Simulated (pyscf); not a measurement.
Structures and frequencies: ωB97X-D3(BJ)/def2-SVP in PySCF.

Problem. Estimate by transition-state theory (the high-pressure limit) the rate constant of `[O]=[Ta]([OH])([Cl])[Cl]` + `[H][H]` → `[OH][TaH]([OH])([Cl])[Cl]` (singlet surface; H–H broken, H–O, H–Ta formed) at 900 K, with ωB97M-D3(BJ)/def2-TZVP energies (ideal gas, 1 atm, RRHO with modes under 100 cm⁻¹ raised to 100, one conformer, R ln 2 for chiral ones without a mode under 150 cm⁻¹; no tunnelling).

Solution. The electronic barrier is 33.9 kcal/mol and the thermal terms add +27.2, so ΔG‡ = 61.1 kcal/mol. With k_BT/h = 1.88e+13 s⁻¹ and RT = 1.788 kcal/mol, and a volume of 1.23e-19 cm³ per molecule at 1 atm, k = 3.3e-21 cm³ molecule⁻¹ s⁻¹. The product is born with the 25 kcal/mol of the reverse barrier and needs collisions to keep. Wigner's tunnelling factor for 1553i cm⁻¹ would be 1.26. A shift of 1 kcal/mol in the barrier changes k by a factor 1.7. Besides the H–Ta bond being formed, the saddle has a second short H–Ta contact, which neither side keeps. This is the saddle that the search found; another between the same sides may lie lower. Elements past Kr carry the def2 core potentials, without spin-orbit coupling.
